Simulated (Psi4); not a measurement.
# HNCO (SMILES N=C=O), step by step, part 2 of 2

Psi4 1.11.

### 4 The doublet cation: a structure relaxation at USVWN-RPA/pcseg-1 (density fitting) (run 3)

Contents of calc.inp:

```
memory 1600 MB

molecule geom {
  1 2
  N      0.98194705    -0.73287359    -0.77505038
  C     -0.86793987     0.30511896     0.09276477
  O     -2.79597263     1.21655088     0.70301024
  H      2.76270401    -0.83490368    -0.05988920
  units bohr
  symmetry c1
}

set {
  basis pcseg-1
  reference uks
}

E, wfn = optimize("svwn", return_wfn=True)
```

Run with:

```bash
$ psi4 -i calc.inp -o calc.out -n 1
```

calc.out:

```text
Psi4 1.11 release

gradient() will perform analytic gradient computation.

   => Loading Basis Set <=

    Name: PCSEG-1
    Role: ORBITAL
    Keyword: BASIS

         ---------------------------------------------------------
                                   SCF
                              UKS Reference
                        1 Threads,   1525 MiB Core
         ---------------------------------------------------------

  ==> Geometry <==

    Molecular point group: c1
    Full point group: C1

    Geometry (in Bohr), charge = 1, multiplicity = 2:

       Center              X                  Y                   Z               Mass
    ------------   -----------------  -----------------  -----------------  -----------------
         N            1.879547146037    -1.012280814501    -0.808634684527    14.003074004430
         C            0.029660226037     0.025711735499     0.059180465473    12.000000000000
         O           -1.898372533963     0.937143655499     0.669425935473    15.994914619570
         H            3.660304106037    -1.114310904501    -0.093473504527     1.007825032230

  Running in c1 symmetry.

  Rotational constants: A =     32.24666  B =      0.36531  C =      0.36122 [cm^-1]
  Rotational constants: A = 966730.65961  B =  10951.85103  C =  10829.17006 [MHz]
  Nuclear repulsion =   58.964153107093935

  Charge       = 1
  Multiplicity = 2
  Electrons    = 21
  Nalpha       = 11
  Nbeta        = 10

  ==> Algorithm <==

  SCF Algorithm Type is DF.
  DIIS enabled.
  MOM disabled.
  Fractional occupation disabled.
  Guess Type is SAD.
  Energy threshold   = 1.00e-08
  Density threshold  = 1.00e-08
  Integral threshold = 1.00e-12

  ==> Primary Basis <==

  Basis Set: PCSEG-1
    Blend: PCSEG-1
    Number of shells: 21
    Number of basis functions: 47
    Number of Cartesian functions: 50
    Spherical Harmonics?: true
    Max angular momentum: 2

  ==> DFT Potential <==

   => LibXC <=

    Version 7.1.2

   => Composite Functional: SVWN <=

    Slater exchange
    Vosko, Wilk & Nusair (VWN5_RPA)

    Deriv               =              1
    GGA                 =          FALSE
    Meta                =          FALSE

    Exchange Hybrid     =          FALSE
    MP2 Hybrid          =          FALSE

   => Exchange Functionals <=

    1.0000         XC_LDA_X

   => Correlation Functionals <=

    1.0000   XC_LDA_C_VWN_RPA

   => LibXC Density Thresholds  <==

    XC_LDA_C_VWN_RPA:  1.00E-15
    XC_LDA_X:  1.00E-15

   => Molecular Quadrature <=

    Radial Scheme          =       TREUTLER
    Pruning Scheme         =           NONE
    Nuclear Scheme         =       TREUTLER

    Blocking Scheme        =         OCTREE
    BS radius alpha        =              1
    Pruning alpha          =              1
    Radial Points          =             75
    Spherical Points       =            302
    Total Points           =          86891
    Total Blocks           =            717
    Max Points             =            256
    Max Functions          =             47
    Weights Tolerance      =       1.00E-15

   => Loading Basis Set <=

    Name: (PCSEG-1 AUX)
    Role: JKFIT
    Keyword: DF_BASIS_SCF

  ==> Integral Setup <==

  DFHelper Memory: AOs need 0.005 GiB; user supplied 1.091 GiB.
  SCF_SUBTYPE=INCORE selected. In-core MEM_DF algorithm will be used.
  Using in-core AOs.

  ==> MemDFJK: Density-Fitted J/K Matrices <==

    J tasked:                   Yes
    K tasked:                    No
    wK tasked:                   No
    Memory [MiB]:              1117
    Algorithm:                 Core
    Schwarz Cutoff:           1E-12
    Mask sparsity (%):       0.3622
    Fitting Condition:        1E-10

   => Auxiliary Basis Set <=

  Basis Set: (PCSEG-1 AUX)
    Blend: DEF2-UNIVERSAL-JKFIT
    Number of shells: 81
    Number of basis functions: 247
    Number of Cartesian functions: 295
    Spherical Harmonics?: true
    Max angular momentum: 4

  Cached 100.0% of DFT collocation blocks in 0.026 [GiB].

  Minimum eigenvalue in the overlap matrix is 7.0099941177E-03.
  Reciprocal condition number of the overlap matrix is 1.7580223800E-03.
    Using symmetric orthogonalization.

  ==> Pre-Iterations <==

  SCF Guess: Superposition of Atomic Densities via on-the-fly atomic UHF (no occupation information).

   -------------------------
    Irrep   Nso     Nmo
   -------------------------
     A         47      47
   -------------------------
    Total      47      47
   -------------------------

  ==> Iterations <==

                           Total Energy        Delta E     RMS |[F,P]|

[... 1 line left out ...]
   @DF-UKS iter   1:  -167.22403498818076    1.76229e-01   9.57900e-03 DIIS/ADIIS
[... 4 lines left out ...]
   @DF-UKS iter   6:  -167.31169928533498   -6.28715e-04   7.44751e-05 DIIS
[... 4 lines left out ...]
   @DF-UKS iter  11:  -167.31170693603610   -2.40163e-11   6.58404e-08 DIIS
[... 12 lines left out ...]
   @S^2 Expected:                7.500000000E-01
[... 45 lines left out ...]
  @DF-UKS Final Energy:  -167.31170693604088
[... 7 lines left out ...]
    Empirical Dispersion Energy =           0.0000000000000000
[... 27 lines left out ...]
 Dipole Z            :          0.1779977           -0.0434260            0.1345716
[... 129 lines left out ...]
	  Convergence Criteria     1.00e-06 *    3.00e-04 *             o    1.20e-03 *             o~
[... 127 lines left out ...]
   @DF-UKS iter   2:  -167.28062261091367    3.11603e-02   5.76955e-03 DIIS/ADIIS
[... 4 lines left out ...]
   @DF-UKS iter   7:  -167.31373618901267   -4.98375e-08   1.89396e-06 DIIS
[... 4 lines left out ...]
  Energy and wave function converged.
[... 12 lines left out ...]
   @S   Observed:                5.000000000E-01
[... 14 lines left out ...]
    Two-Electron Energy =                 131.1644941396887702
[... 27 lines left out ...]
 Dipole X            :         -0.4788908            1.8561773            1.3772865
[... 93 lines left out ...]
	Measures of convergence in internal coordinates in au.
[... 95 lines left out ...]
   @DF-UKS iter   0:  -167.31525564305426   -1.67315e+02   6.95474e-04
[... 4 lines left out ...]
   @DF-UKS iter   5:  -167.31386312946267   -1.08991e-06   5.01312e-06 DIIS
[... 4 lines left out ...]
   @DF-UKS iter  10:  -167.31386316509335   -5.96856e-13   1.38161e-09 DIIS
[... 12 lines left out ...]
   @S   Expected:                5.000000000E-01
[... 14 lines left out ...]
    One-Electron Energy =                -337.2724459073593835
[... 4 lines left out ...]
    Total Energy =                       -167.3138631650933519
[... 115 lines left out ...]
	                                 ==> Convergence Check <==
[... 95 lines left out ...]
                           Total Energy        Delta E     RMS |[F,P]|
[... 5 lines left out ...]
   @DF-UKS iter   4:  -167.31387912411611   -9.33717e-08   4.70433e-06 DIIS
[... 4 lines left out ...]
   @DF-UKS iter   9:  -167.31387914564402   -9.09495e-13   3.02570e-09 DIIS
[... 12 lines left out ...]
   @S   Expected:                5.000000000E-01
[... 14 lines left out ...]
    One-Electron Energy =                -337.2767260269353073
[... 4 lines left out ...]
    Total Energy =                       -167.3138791456440231
[... 115 lines left out ...]
	                                 ==> Convergence Check <==
[... 95 lines left out ...]
                           Total Energy        Delta E     RMS |[F,P]|
[... 5 lines left out ...]
   @DF-UKS iter   4:  -167.31389263687430   -9.67478e-08   3.68524e-06 DIIS
[... 4 lines left out ...]
   @DF-UKS iter   9:  -167.31389265167192   -1.53477e-12   5.99867e-09 DIIS
[... 12 lines left out ...]
   @S   Expected:                5.000000000E-01
[... 14 lines left out ...]
    One-Electron Energy =                -337.2486986319755715
[... 4 lines left out ...]
    Total Energy =                       -167.3138926516719209
[... 115 lines left out ...]
	                                 ==> Convergence Check <==
[... 95 lines left out ...]
                           Total Energy        Delta E     RMS |[F,P]|
[... 5 lines left out ...]
   @DF-UKS iter   4:  -167.31389595446768   -3.29944e-08   3.15718e-06 DIIS
[... 4 lines left out ...]
   @DF-UKS iter   9:  -167.31389596401934   -3.97904e-13   2.70275e-09 DIIS
[... 12 lines left out ...]
   @S   Expected:                5.000000000E-01
[... 14 lines left out ...]
    One-Electron Energy =                -337.2223177329957480
[... 4 lines left out ...]
    Total Energy =                       -167.3138959640193377
[... 115 lines left out ...]
	                                 ==> Convergence Check <==
[... 95 lines left out ...]
                           Total Energy        Delta E     RMS |[F,P]|
[... 5 lines left out ...]
   @DF-UKS iter   4:  -167.31389641293498   -1.13142e-08   2.52145e-06 DIIS
[... 4 lines left out ...]
  Energy and wave function converged.
[... 12 lines left out ...]
   @S   Observed:                5.000000000E-01
[... 35 lines left out ...]
    Final Occupation by Irrep:
              A
    DOCC [    10 ]
    SOCC [     1 ]
    NA   [    11 ]
    NB   [    10 ]

  @DF-UKS Final Energy:  -167.31389641859676

   => Energetics <=

    Nuclear Repulsion Energy =             58.6394255174828061
    One-Electron Energy =                -337.2144979405615004
    Two-Electron Energy =                 131.1604144468178959
    DFT Exchange-Correlation Energy =     -19.8992384423359177
    Empirical Dispersion Energy =           0.0000000000000000
    VV10 Nonlocal Energy =                  0.0000000000000000
    Total Energy =                       -167.3138964185967552

  UHF NO Occupations:
  HONO-2 :    9  A 1.9995809
  HONO-1 :   10  A 1.9984908
  HONO-0 :   11  A 1.0000000
  LUNO+0 :   12  A 0.0015092
  LUNO+1 :   13  A 0.0004191
  LUNO+2 :   14  A 0.0002082
  LUNO+3 :   15  A 0.0000881

Computation Completed

Properties will be evaluated at   0.000000,   0.000000,   0.000000 [a0]

Properties computed using the SCF density matrix

 Multipole Moments:

 ------------------------------------------------------------------------------------
     Multipole            Electronic (a.u.)      Nuclear  (a.u.)        Total (a.u.)
 ------------------------------------------------------------------------------------

 L = 1.  Multiply by 2.5417464519 to convert [e a0] to [Debye]
 Dipole X            :         -0.4829791            1.8527289            1.3697497
 Dipole Y            :          0.2577933           -0.5689599           -0.3111665
 Dipole Z            :          0.2037100           -0.0558407            0.1478693
 Magnitude           :                                                    1.4124108

 ------------------------------------------------------------------------------------

	total time  =          2 seconds =       0.03 minutes

         ------------------------------------------------------------
                                   SCF GRAD
         ------------------------------------------------------------

  ==> Geometry <==

    Molecular point group: c1
    Full point group: C1

    Geometry (in Bohr), charge = 1, multiplicity = 2:

       Center              X                  Y                   Z               Mass
    ------------   -----------------  -----------------  -----------------  -----------------
         N            1.899686029419    -1.017807066540    -0.808109070566    14.003074004430
         C            0.013803208771     0.049758113648     0.092840615419    12.000000000000
         O           -1.909781072282     0.926492158882     0.645281547847    15.994914619570
         H            3.750355976441    -1.154796347159    -0.118373255107     1.007825032230

  Nuclear repulsion =   58.639425517482806

   => Molecular Quadrature <=

    Radial Scheme          =       TREUTLER
    Pruning Scheme         =           NONE
    Nuclear Scheme         =       TREUTLER

    Blocking Scheme        =         OCTREE
    BS radius alpha        =              1
    Pruning alpha          =              1
    Radial Points          =             75
    Spherical Points       =            302
    Total Points           =          86912
    Total Blocks           =            721
    Max Points             =            256
    Max Functions          =             47
    Weights Tolerance      =       1.00E-15

  -Total Gradient:
     Atom            X                  Y                   Z
    ------   -----------------  -----------------  -----------------
       1       -0.000053931734     0.000007883529    -0.000011408133
       2        0.000143144761    -0.000018931826     0.000032628451
       3       -0.000086539150     0.000016813629    -0.000010764864
       4        0.000007873411    -0.000007464836    -0.000008147468

	total time  =          0 seconds =       0.00 minutes

    			-----------------------------------------

    			 OPTKING 3.0: for geometry optimizations

    			        with contributions from

    			-----------------------------------------

	                            ===> Fragment 1 <==

	 Z (Atomic Numbers)          Masses                          Geom
	       7.000000            14.003074          1.89968603 -1.01780707 -0.80810907
	       6.000000            12.000000          0.01380321  0.04975811  0.09284062
	       8.000000            15.994915         -1.90978107  0.92649216  0.64528155
	       1.000000             1.007825          3.75035598 -1.15479635 -0.11837326

	 - Coordinate -           - BOHR/RAD -       - ANG/DEG -
	 R(1,2)           =         2.346904           1.241928
	 R(1,4)           =         1.979768           1.047648
	 R(2,3)           =         2.184955           1.156229
	 B(1,2,3)         =         2.980328         170.760201
	 B(2,1,4)         =         2.276927         130.458290
	 D(3,2,1,4)       =        -3.141345        -179.985801

	        --- Internal Coordinate Step in ANG or DEG, aJ/ANG or AJ/DEG ---
	-------------------------------------------------------------------------------
	           Coordinate      Previous         Force          Change          New
	           ----------      --------        ------          ------        ------
	               R(1,2)       1.24193        0.00029        0.00004       1.24197
	               R(1,4)       1.04765       -0.00004        0.00004       1.04768
	               R(2,3)       1.15623       -0.00068       -0.00004       1.15619
	             B(1,2,3)     170.76020        0.00001        0.03111     170.79131
	             B(2,1,4)     130.45829       -0.00000       -0.01796     130.44033
	           D(3,2,1,4)    -179.98580       -0.00000       -0.00124    -179.98704
	-------------------------------------------------------------------------------

	                                 ==> Convergence Check <==

	Measures of convergence in internal coordinates in au.

	Criteria marked as inactive (o), active & met (*), and active & unmet ( ).

	----------------------------------------------------------------------------------------------
	   Step    Total Energy     Delta E     Max Force     RMS Force      Max Disp      RMS Disp
	----------------------------------------------------------------------------------------------
	  Convergence Criteria     1.00e-06 *    3.00e-04 *             o    1.20e-03 *             o
	----------------------------------------------------------------------------------------------
	     7    -167.31389642   -4.55e-07 *    9.92e-05 *    5.49e-05 o    5.43e-04 *    2.61e-04 o  ~
	----------------------------------------------------------------------------------------------

Next Geometry in Ang
	Fragment 1 (Ang)

	    N   1.0052759312  -0.5386910835  -0.4277881899
	    C   0.0072134967   0.0262204207   0.0488961365
	    O  -1.0104544072   0.4903421512   0.3416555786
	    H   1.9845301709  -0.6109543066  -0.0624394305

    Final optimized geometry and variables:
    Molecular point group: c1
    Full point group: C1

    Geometry (in Bohr), charge = 1, multiplicity = 2:

    N            1.899686029419    -1.017807066540    -0.808109070566
    C            0.013803208771     0.049758113648     0.092840615419
    O           -1.909781072282     0.926492158882     0.645281547847
    H            3.750355976441    -1.154796347159    -0.118373255107

    Psi4 run time: 0:00:16.63

[set-up sections that repeat, and orbital energies of the middle runs, are left out above]
```

Standard output:

```text
Optimizer: Optimization complete!
```

It took 18 s on 1 thread of Intel Xeon Platinum 8259CL at 2.50GHz (Skylake/Cascade Lake), shared host; peak memory 0.26 GiB.

Steps, from the record of the run:

| step | energy from the first frame kept (eV) | largest force (eV/Å) |
| --- | --- | --- |
| 0 | 0.0000 | 3.0303 |
| 1 | -0.0552 | 0.9160 |
| 2 | -0.0587 | 0.1775 |
| 3 | -0.0591 | 0.0828 |
| 4 | -0.0595 | 0.0369 |
| 5 | -0.0596 | 0.0137 |
| 6 | -0.0596 | 0.0076 |

After the run. Bond lengths: N1–C2 1.242 Å, C2–O3 1.156 Å, N1–H4 1.048 Å. Angles: N1–C2–O3 170.8°, C2–N1–H4 130.5°.

### 5 A single-point energy at SVWN-RPA/pcseg-1 (density fitting) (run 4)

Contents of calc.inp:

```
memory 1600 MB

molecule geom {
  N      0.530281    -0.390744    -0.409861
  C     -0.467685     0.174187     0.066901
  O     -1.485602     0.638134     0.359240
  H      1.509613    -0.463236    -0.044868
}

set {
  basis pcseg-1
}

E, wfn = energy('svwn', return_wfn=True)
print_variables()
```

Run with:

```bash
$ psi4 -n 1 calc.inp calc.out
```

calc.out, cut to the lines that bear on the results:

```text
[...]
  Running in c1 symmetry.
[...]
  Nuclear repulsion =   58.639438619975792
[...]
  Multiplicity = 1
[...]
  Nalpha       = 11
  Nbeta        = 11
[...]
    Number of basis functions: 47
[...]
   @DF-RKS iter   1:  -167.50743766630228   -1.23786e-01   1.65820e-02 ADIIS/DIIS
[...]
   @DF-RKS iter   9:  -167.76809008757468   -1.50259e-08   2.49068e-07 DIIS
[...]
    Orbital Energies [Eh]
    ---------------------
    Doubly Occupied:
       1A    -18.672249     2A    -13.902477     3A     -9.935728
       4A     -1.055173     5A     -0.869896     6A     -0.569158
       7A     -0.478775     8A     -0.445535     9A     -0.443302
      10A     -0.310301    11A     -0.290461
[...]
  @DF-RKS Final Energy:  -167.76809008757468
   => Energetics <=
    Nuclear Repulsion Energy =             58.6394386199757918
    One-Electron Energy =                -344.8883833607768565
    Two-Electron Energy =                 138.7793561941792859
    DFT Exchange-Correlation Energy =     -20.2985015409529055
    Empirical Dispersion Energy =           0.0000000000000000
    VV10 Nonlocal Energy =                  0.0000000000000000
    Total Energy =                       -167.7680900875746772
[...]
 Multipole Moments:
 ------------------------------------------------------------------------------------
     Multipole            Electronic (a.u.)      Nuclear  (a.u.)        Total (a.u.)
 ------------------------------------------------------------------------------------
 L = 1.  Multiply by 2.5417464519 to convert [e a0] to [Debye]
 Dipole X            :         -1.0013222            1.8527284            0.8514062
 Dipole Y            :          0.4860396           -0.5689599           -0.0829202
 Dipole Z            :          0.3387248           -0.0558401            0.2828846
 Magnitude           :                                                    0.9009950
[...]
```

It took 3.3 s on 1 thread of Intel Xeon Platinum 8259CL at 2.50GHz (Skylake/Cascade Lake), shared host; peak memory 0.22 GiB.

### 6 Summary of results

What follows sums up all 2 parts.

```
                                                               quantity          value
                       run 1, SVWN-RPA/pcseg-1: total energy at the end  -167.77084 Eh
                                 run 1, SVWN-RPA/pcseg-1: dipole moment         2.37 D
                                   run 1, SVWN-RPA/pcseg-1: HOMO energy       -8.02 eV
                                   run 1, SVWN-RPA/pcseg-1: LUMO energy       -1.52 eV
                                 run 1, SVWN-RPA/pcseg-1: HOMO–LUMO gap        6.51 eV
                                    doublet cation, run 2: total energy  -167.31171 Eh
              doublet cation, run 2: HOMO energy (highest over α and β)      -17.46 eV
               doublet cation, run 2: LUMO energy (lowest over α and β)      -16.98 eV
                                            doublet cation, run 2: ⟨S²⟩          0.755
                         doublet cation, run 3: total energy at the end  -167.31390 Eh
              doublet cation, run 3: HOMO energy (highest over α and β)      -17.34 eV
               doublet cation, run 3: LUMO energy (lowest over α and β)      -16.82 eV
                                            doublet cation, run 3: ⟨S²⟩          0.755
                                  run 4, SVWN-RPA/pcseg-1: total energy  -167.76809 Eh
                                 run 4, SVWN-RPA/pcseg-1: dipole moment         2.29 D
                                   run 4, SVWN-RPA/pcseg-1: HOMO energy       -7.90 eV
                                   run 4, SVWN-RPA/pcseg-1: LUMO energy       -1.58 eV
                                 run 4, SVWN-RPA/pcseg-1: HOMO–LUMO gap        6.32 eV
adiabatic ionisation energy (to the doublet cation, no zero-point term)      12.434 eV
```

In words: The adiabatic ionisation energy (to the doublet cation, no zero-point term) is 12.43 eV (287 kcal/mol). The optimisation (run 1, SVWN-RPA/pcseg-1) took 6 steps and changed the energy by -0.019 eV. The optimisation (doublet cation, run 3) took 7 steps and changed the energy by -0.060 eV.
